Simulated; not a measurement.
How the smallest direct gap on the k points sampled of zinc-blende HgTe moves with the method

No measured gap is used here.

```
level (code)           value (eV)  cell (Å³/atom)
---------------------  ----------  --------------
HSE06               0.01           33.59
LC-ωPBE             4.11           33.15
PBE0                   ?           33.59
r²SCAN0             0.69           33.59
Hartree–Fock        5.52           33.59
```

Task: Some entries are withheld; supply them.

Result: 
- PBE0, value (eV): 0.51

Computed values are for a static lattice. Spin–orbit coupling is included only where a level's name says +SOC; with heavier elements it mostly lowers gaps and can invert bands.  HSE06: the run warned that the count of filled bands differs between k points. Values are at the measured cell; LC-ωPBE at the level's own relaxed cell. Cutoffs differ between the levels. The program's density-functional and Hartree–Fock values are scalar-relativistic unless marked +SOC, with PAW data made under PBE.
